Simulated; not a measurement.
**One shape, several levels: doublet CH5B+**

Wanted: a comparison of 6 runs (UB2PLYP/STO-3G, UB3LYP/STO-3G, UBHLYP/STO-3G, UHSE06/STO-3G, UCCSDT(Q)/STO-3G, UCCSD/STO-3G) of doublet CH5B+. 

Program for the calculation: unnamed code.

53 further runs of the same task are left out: 53 set aside as unsound or not needed.

### Step 1. The structure to begin with

CH5B+ has 7 atoms, charge +1, and is taken as a doublet. SMILES of the parent species: `[H]B([H])C`. The shape is that of a GFN2-xTB optimisation. That shape belongs to the parent species and isn't relaxed for this state.

Bond lengths: B1–C4 1.565 Å, B1–H2 1.170 Å, B1–H3 1.170 Å, C4–H5 1.093 Å, C4–H6 1.087 Å, C4–H7 1.088 Å. Angles: B1–C4–H5 107.0°, B1–C4–H6 114.5°, B1–C4–H7 113.9°, H2–B1–C4 120.0°, H3–B1–C4 120.6°, H5–C4–H6 106.4°, H5–C4–H7 105.8°, H6–C4–H7 108.6°, H2–B1–H3 119.4°.

### Step 2. A single-point energy at UB2PLYP/STO-3G (run 1)

Input file input.yaml:

```yaml
crystal:
  periodic: [false, false, false]
  atoms:
    - {symbol: B, position_ang: [0.444840, 0.781100, 0.006260]}
    - {symbol: H, position_ang: [1.614940, 0.782320, 0.008990]}
    - {symbol: H, position_ang: [-0.129680, 1.798100, -0.061390]}
    - {symbol: C, position_ang: [-0.337160, -0.573970, 0.039720]}
    - {symbol: H, position_ang: [-0.405600, -0.929380, -0.991140]}
    - {symbol: H, position_ang: [-1.358290, -0.496260, 0.405500]}
    - {symbol: H, position_ang: [0.170950, -1.361910, 0.592050]}
basis:
  gaussian:
    orbitals: STO-3G
correlation:
  frozen_orbitals: {B: 1, C: 1, H: 0}
hamiltonian:
  xc: {name: B2PLYP}
accuracy: high
magnetization:
  spin_polarized: true
  initial_magnetization: 1
total_charge: 1
```

Command:

```console
$ dft run input.yaml --threads 1 --pin off --max-ram 2610MiB --events-out events.jsonl --progress --plain --runs-dir runs
```

The log of the run:

```text
Warning: RAYON_NUM_THREADS=1 ignored (pool sized by the plan → 1); use --threads N
Functional definition: B2PLYP
  name "B2PLYP"
  parameter a = 0.53
  parameter c = 0.27
  exchange = (1 - a)*b88_x + a*exact_x
  correlation = (1 - c)*lyp_c + c*(mp2_os + mp2_ss)
253 factors; integrals over basis functions are off by at most 1.4e-8 eV
mean field evaluation 1: about -1755.5442 eV, gradient 1.5e1 eV
mean field evaluation 2: about -1755.5308 eV, gradient 1.5e1 eV
mean field evaluation 4: about -1757.0758 eV, gradient 8.4e-1 eV
mean field evaluation 8: about -1757.0844 eV, gradient 4.2e-2 eV
mean field evaluation 16: about -1757.1037 eV, gradient 1.0e0 eV
mean field evaluation 32: about -1757.1039 eV, gradient 1.2e-1 eV
mean field -1757.11353480 eV, -64.5727313896 hartree, gradient 2.5e-8 eV, S^2 0.756627; 2 other end points of the search recorded, 0 dependent functions left out
2 core orbitals not correlated: weight in the atoms' cores, before any rotation towards them, 1.000 or more for the frozen orbitals, at most 0.000 for the correlated occupied ones
reference -1757.11355339 eV, -64.5727320729 hartree; 6, 5 occupied and 7, 8 virtual orbitals, 253 factors
second order -2.95022604 eV of doubles, -0.00000000 eV of singles
Total energy: -1757.91011442 eV, -64.6020051508 hartree
```

It took 3.3 s on 1 thread of Arm Neoverse V2, shared host; peak memory 0.13 GiB.

### Step 3. A single-point energy at UB3LYP/STO-3G (run 2)

Input file run.yaml:

```yaml
crystal:
  periodic: [false, false, false]
  atoms:
    - {symbol: B, position_ang: [0.444840, 0.781100, 0.006260]}
    - {symbol: H, position_ang: [1.614940, 0.782320, 0.008990]}
    - {symbol: H, position_ang: [-0.129680, 1.798100, -0.061390]}
    - {symbol: C, position_ang: [-0.337160, -0.573970, 0.039720]}
    - {symbol: H, position_ang: [-0.405600, -0.929380, -0.991140]}
    - {symbol: H, position_ang: [-1.358290, -0.496260, 0.405500]}
    - {symbol: H, position_ang: [0.170950, -1.361910, 0.592050]}
basis:
  gaussian:
    orbitals: STO-3G
magnetization:
  spin_polarized: true
  initial_magnetization: 1
hamiltonian:
  xc: {name: B3LYP}
total_charge: 1
accuracy: high
```

Command:

```console
$ dft run run.yaml --threads 1 --pin off --max-ram 2610MiB --events-out events.jsonl --progress --plain --runs-dir runs
```

The log of the run:

```text
Warning: RAYON_NUM_THREADS=1 ignored (pool sized by the plan → 1); use --threads N
Functional definition: B3LYP
  name "B3LYP"
  parameter a0 = 0.2
  parameter ax = 0.72
  parameter ac = 0.81
  exchange = (1 - a0 - ax)*slater_x + ax*b88_x + a0*exact_x
  correlation = (1 - ac)*vwn_rpa_c + ac*lyp_c
253 factors; integrals over basis functions are off by at most 1.4e-8 eV
mean field evaluation 1: about -1759.8163 eV, gradient 1.7e1 eV
mean field evaluation 2: about -1755.8719 eV, gradient 2.8e1 eV
mean field evaluation 4: about -1761.8566 eV, gradient 7.2e-1 eV
mean field evaluation 8: about -1761.8044 eV, gradient 2.5e-2 eV
mean field evaluation 16: about -1761.8048 eV, gradient 1.0e-3 eV
mean field evaluation 32: about -1761.4989 eV, gradient 4.0e0 eV
mean field -1761.80482369 eV, -64.7451330764 hartree, gradient 4.2e-8 eV, S^2 0.753032; 2 other end points of the search recorded, 0 dependent functions left out
reference -1761.80485266 eV, -64.7451341412 hartree; 8, 7 occupied and 7, 8 virtual orbitals, 253 factors
Total energy: -1761.80485266 eV, -64.7451341412 hartree
```

Wall time 2.1 s (1 thread of Arm Neoverse V2, shared host); peak memory 0.12 GiB.

### Step 4. The energy at UBHLYP/STO-3G (run 3)

Edit run.yaml of step 3 so:

```diff
@@ -13,2 +13,3 @@
     orbitals: STO-3G
+total_charge: 1
 magnetization:
@@ -17,4 +18,3 @@
 hamiltonian:
-  xc: {name: B3LYP}
-total_charge: 1
+  xc: {name: BHLYP}
 accuracy: high
```

Command:

```console
$ dft run run.yaml --threads 1 --pin off --max-ram 2610MiB --events-out events.jsonl --progress --plain --runs-dir runs
```

The log of the run:

```text
Warning: RAYON_NUM_THREADS=1 ignored (pool sized by the plan → 1); use --threads N
Functional definition: BHLYP
  name "BHLYP"
  parameter a = 0.5
[... 1 set-up line as earlier in the session ...]
  correlation = lyp_c
253 factors; integrals over basis functions are off by at most 1.4e-8 eV
mean field evaluation 1: about -1758.7394 eV, gradient 1.5e1 eV
mean field evaluation 2: about -1759.0721 eV, gradient 1.4e1 eV
mean field evaluation 4: about -1760.3523 eV, gradient 2.6e-1 eV
mean field evaluation 8: about -1760.3289 eV, gradient 3.0e-2 eV
mean field evaluation 16: about -1760.3402 eV, gradient 3.5e-3 eV
mean field evaluation 32: about -1760.3164 eV, gradient 1.7e0 eV
mean field -1760.34015653 eV, -64.6913075511 hartree, gradient 1.5e-8 eV, S^2 0.755708; 2 other end points of the search recorded, 0 dependent functions left out
reference -1760.34017640 eV, -64.6913082812 hartree; 8, 7 occupied and 7, 8 virtual orbitals, 253 factors
Total energy: -1760.34017640 eV, -64.6913082812 hartree
```

Run time: 2.5 s. Hardware: 1 thread of Arm Neoverse V2, shared host; peak memory 0.12 GiB.

Runs 4 to 5 aren't shown in full; the table further down has their settings and results.

### Step 5. A single-point energy at UCCSD/STO-3G (run 6)

Input file in.yaml:

```yaml
basis:
  gaussian: {orbitals: STO-3G}
crystal:
  periodic: [false, false, false]
  atoms:
    - symbol: B
      position_ang: [0.444840, 0.781100, 0.006260]
    - symbol: H
      position_ang: [1.614940, 0.782320, 0.008990]
    - symbol: H
      position_ang: [-0.129680, 1.798100, -0.061390]
    - symbol: C
      position_ang: [-0.337160, -0.573970, 0.039720]
    - symbol: H
      position_ang: [-0.405600, -0.929380, -0.991140]
    - symbol: H
      position_ang: [-1.358290, -0.496260, 0.405500]
    - symbol: H
      position_ang: [0.170950, -1.361910, 0.592050]
magnetization: {spin_polarized: true, initial_magnetization: 1}
scf: {omitted_lower_state_checks: [cluster_reference, increment]}
accuracy: high
correlation: {method: ccsd, frozen_orbitals: {B: 1, C: 1, H: 0}}
total_charge: 1
```

Command:

```console
$ dft run in.yaml --threads 1 --pin off --max-ram 2610MiB --events-out events.jsonl --progress --plain --runs-dir runs
```

The log of the run:

```text
Warning: RAYON_NUM_THREADS=1 ignored (pool sized by the plan → 1); use --threads N
Functional definition: HF
  name "HF"
  exchange = exact_x
  correlation = 0
these checks for a lower state are left out or cut short: cluster_reference, increment
253 factors; integrals over basis functions are off by at most 1.4e-8 eV
mean field evaluation 1: about -1747.0460 eV, gradient 1.3e1 eV
mean field evaluation 2: about -1747.0842 eV, gradient 1.3e1 eV
mean field evaluation 4: about -1748.3915 eV, gradient 1.3e0 eV
mean field evaluation 8: about -1748.4148 eV, gradient 4.1e-2 eV
mean field evaluation 16: about -1748.8338 eV, gradient 1.1e0 eV
mean field evaluation 32: about -1748.7128 eV, gradient 7.6e-1 eV
mean field -1748.86578898 eV, -64.2696323214 hartree, gradient 2.4e-8 eV, S^2 0.754649; 4 other end points of the search recorded, 0 dependent functions left out
2 core orbitals not correlated: weight in the atoms' cores, before any rotation towards them, 1.000 or more for the frozen orbitals, at most 0.000 for the correlated occupied ones
reference -1748.86578898 eV, -64.2696323214 hartree; 6, 5 occupied and 7, 8 virtual orbitals, 253 factors
second order -2.13756135 eV of doubles, -0.00000000 eV of singles
cycle   1  -2.69227246 eV  change   -5.5e-1 eV  update   5.6e-2
cycle   2  -2.97139827 eV  change   -2.8e-1 eV  update   2.3e-2
cycle   3  -2.98674641 eV  change   -1.5e-2 eV  update   7.6e-3
cycle   4  -2.98810362 eV  change   -1.4e-3 eV  update   3.5e-3
cycle   5  -2.98789957 eV  change    2.0e-4 eV  update   1.4e-3
cycle   6  -2.98748521 eV  change    4.1e-4 eV  update   6.2e-4
cycle   7  -2.98769968 eV  change   -2.1e-4 eV  update   4.8e-4
cycle   8  -2.98771903 eV  change   -1.9e-5 eV  update   4.4e-4
cycle   9  -2.98762642 eV  change    9.3e-5 eV  update   4.0e-4
cycle  10  -2.98768360 eV  change   -5.7e-5 eV  update   3.7e-4
cycle  11  -2.98770292 eV  change   -1.9e-5 eV  update   3.5e-4
cycle  12  -2.98773701 eV  change   -3.4e-5 eV  update   3.4e-4
cycle  13  -2.98783526 eV  change   -9.8e-5 eV  update   1.1e-4
cycle  14  -2.98789085 eV  change   -5.6e-5 eV  update   5.2e-5
cycle  15  -2.98785016 eV  change    4.1e-5 eV  update   1.9e-5
cycle  16  -2.98783049 eV  change    2.0e-5 eV  update   9.7e-6
cycle  17  -2.98783630 eV  change   -5.8e-6 eV  update   5.4e-6
cycle  18  -2.98784376 eV  change   -7.5e-6 eV  update   3.0e-6
cycle  19  -2.98784333 eV  change    4.4e-7 eV  update   1.2e-6
cycle  20  -2.98784197 eV  change    1.4e-6 eV  update   4.6e-7
cycle  21  -2.98784202 eV  change   -5.4e-8 eV  update   1.4e-7
cycle  22  -2.98784213 eV  change   -1.0e-7 eV  update   6.0e-8
cycle  23  -2.98784214 eV  change   -1.5e-8 eV  update   2.7e-8
cycle  24  -2.98784213 eV  change    1.2e-8 eV  update   1.4e-8
cycle  25  -2.98784213 eV  change    1.6e-9 eV  update   1.1e-8
cycle  26  -2.98784213 eV  change   -3.1e-9 eV  update   9.3e-9
cycle  27  -2.98784213 eV  change  -6.2e-10 eV  update   8.7e-9
cycle  28  -2.98784213 eV  change    1.9e-9 eV  update   7.7e-9
cycle  29  -2.98784213 eV  change    3.0e-9 eV  update   6.4e-9
cycle  30  -2.98784213 eV  change   3.0e-10 eV  update   4.6e-9
cycle  31  -2.98784213 eV  change  -4.9e-10 eV  update   2.3e-9
cycle  32  -2.98784213 eV  change  -3.9e-10 eV  update  8.2e-10
Total energy: -1751.85363111 eV, -64.3794334943 hartree
Checks for a lower state left out: cluster_reference, increment
```

Wall time 0.18 s (1 thread of Arm Neoverse V2, shared host).

### Step 6. The series

```csv
run,level,frozen core orbitals,energy (Eh),⟨S²⟩,wall time
1,UB2PLYP/STO-3G,2,-64.602005,0.757,3.3 s
2,UB3LYP/STO-3G,–,-64.745134,0.753,2.1 s
3,UBHLYP/STO-3G,–,-64.691308,0.756,2.5 s
4,UHSE06/STO-3G,–,-64.645084,0.753,2.9 s
5,UCCSDT(Q)/STO-3G,2,-64.380921,0.755,0.88 s
6,UCCSD/STO-3G,2,-64.379433,0.755,0.18 s
```

### Step 7. Outcome

| quantity | value |
| --- | --- |
| run 6: total energy | -64.37943 Eh |
| run 6: correlation energy (2 core orbitals frozen) | -109.8 mEh |
| run 6: ⟨S²⟩ of the reference determinant | 0.755 |
| run 6: T1 diagnostic | 0.014 |

Totals of different functionals can't be ranked against each other. In runs 1, 2, 3, 4, 5, 6 the basis is minimal, so the values are rough. All runs together took 12 s, the longest 3.3 s.
